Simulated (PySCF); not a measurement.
Orbital energies and ionisation energy

C3H5F.
Atom-mapped SMILES: `[F:1][CH:2]1[CH2:3][CH2:4]1` (hydrogens: H5 on C2; H6, H7 on C3; H8, H9 on C4)

Structure used (PBE0-D3(BJ)/def2-SVP), in Å, numbered top down from 1:
```
atom  x, y, z in Å
F1     0.876   -1.543   -0.719
C2     0.601   -0.545    0.159
C3    -0.816   -0.124    0.311
C4     0.180    0.770   -0.392
H5     1.255   -0.585    1.037
H6    -1.183    0.155    1.302
H7    -1.543   -0.643   -0.319
H8     0.105    0.834   -1.480
H9     0.524    1.683    0.101
```

Level: B3LYP/def2-SVPD (PySCF). Frontier orbitals with their largest atomic shares (Löwdin; up to four atoms above 4 %):

```json
{"orbital": "HOMO−3", "ε (eV)": "-10.99", "main atoms": "F1 54 %, C2 13 %, C4 11 %, C3 11 %"}
{"orbital": "HOMO−2", "ε (eV)": "-10.33", "main atoms": "C3 26 %, C4 26 %, H7 12 %, H8 12 %"}
{"orbital": "HOMO−1", "ε (eV)": "-8.47", "main atoms": "C3 29 %, C4 29 %, C2 14 %, F1 12 %"}
{"orbital": "HOMO", "ε (eV)": "-8.06", "main atoms": "?"}
{"orbital": "LUMO", "ε (eV)": "0.64", "main atoms": "C2 17 %, C4 17 %, C3 17 %, H9 14 %"}
{"orbital": "LUMO+1", "ε (eV)": "1.08", "main atoms": "H7 16 %, H8 16 %, H5 15 %, C2 12 %"}
{"orbital": "LUMO+2", "ε (eV)": "1.23", "main atoms": "C4 16 %, C3 16 %, H6 16 %, H9 16 %"}
```

**Question.** What vertical ionisation energy does ΔSCF give, and how far is −ε(HOMO) from it?

**Answer.** ΔSCF: 10.76 eV (1038 kJ/mol; threshold wavelength 115 nm); ⟨S²⟩ of the doublet left behind is 0.752, against 0.75 for a pure doublet. −ε(HOMO) is 8.06 eV, 2.70 eV below it. In exact Kohn–Sham theory the two would be equal; B3LYP (global hybrid, 20 % exact exchange) falls short of its own ΔSCF value by 25 %.

**Question.** On which atoms does the HOMO lie?

**Answer.** C2 (sp3 C–F carbon) 29 %, F1 (alkyl fluorine) 24 %, C4 (three-membered-ring carbon) 18 %, C3 (three-membered-ring carbon) 18 %, so no atom holds as much as 40 %. The HOMO−1 lies 0.41 eV lower.

**Question.** How many of the 10 lowest singlet excitations (vertical TDDFT, same level) lie below the ionisation energy?

**Answer.** All 10; they run from 7.63 to 9.54 eV.

**Question.** Shift the occupied levels rigidly so that −ε(HOMO) equals the ΔSCF value. What binding energies result?

**Answer.** The shift is +2.70 eV: HOMO 10.76, HOMO−1 11.17, HOMO−2 13.03, HOMO−3 13.69 eV. A rigid shift is only a rough guide to the deeper ionisations.

Geometry: PBE0-D3(BJ)/def2-SVP; no solvent, vibrations or thermal averaging.

Time and hardware: the TDDFT B3LYP/def2-SVPD run behind this (9 atoms in its input) needed 20 s of wall time on one thread (processor not recorded).
